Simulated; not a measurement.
C₆H₁₁, relaxed as a doublet with UKS PBE0-D4/def2-SVP, starting from the GFN2-xTB geometry. Force threshold 0.02 eV/Å.

The relaxation made no stability test and no search for a lower SCF solution. The structure comes from a short search, and lower isomers may exist.

Start:

```
atom   x (Å)   y (Å)   z (Å)
  C1   0.692  -0.719  -0.912
  C2  -0.553  -1.290  -0.243
  C3   0.437   1.413   0.400
  C4  -0.808   0.851   0.965
  C5   1.399   0.271   0.008
  C6  -1.519  -0.147   0.137
  H7   0.927   2.086   1.105
  H8  -1.056  -1.991  -0.913
  H9   1.376  -1.531  -1.172
 H10  -1.863   0.314  -0.797
 H11   1.729  -0.244   0.913
 H12  -1.005   0.918   2.020
 H13   0.213   1.979  -0.513
 H14   2.281   0.684  -0.486
 H15   0.406  -0.213  -1.837
 H16  -0.267  -1.830   0.662
 H17  -2.388  -0.550   0.659
```

**Question.** Estimate the energy that the relaxation releases and the steps that it takes.

**Answer.** 1.9 kcal/mol, in 11 steps; 39 s on 4 threads of Arm Neoverse V1 on a shared host. The force fell under the threshold at step 9, but the optimiser went on. No frequencies were taken in this run, so the end may be a saddle point.

**Question.** Does the start keep its bonding and symmetry?

**Answer.** By distances, no bond broke or formed. The bond that changes most is C4–H12, from 1.07 to 1.09 Å (atoms count from 1). Point group Cs at the start, Cs at the end, both within 0.05 Å.

**Question.** Predict the relaxed structure.

**Answer.** 
```xyz
17

C     0.6942   -0.7140   -0.9435
C    -0.5348   -1.3130   -0.2675
C     0.4951    1.3701    0.4705
C    -0.8044    0.8467    0.9758
C     1.4210    0.2492   -0.0107
C    -1.5001   -0.2235    0.2085
H     0.9929    1.9867    1.2364
H    -1.0536   -2.0070   -0.9485
H     1.3766   -1.5140   -1.2743
H    -1.9884    0.2216   -0.6877
H     1.7914   -0.3126    0.8651
H    -1.3604    1.4200    1.7229
H     0.3095    2.0570   -0.3860
H     2.3069    0.6772   -0.5072
H     0.3833   -0.1745   -1.8576
H    -0.2087   -1.9102    0.6025
H    -2.3204   -0.6597    0.8013
```
Bond lengths: 6 × C–C 1.49 to 1.53 Å; 11 × C–H 1.09 to 1.11 Å.
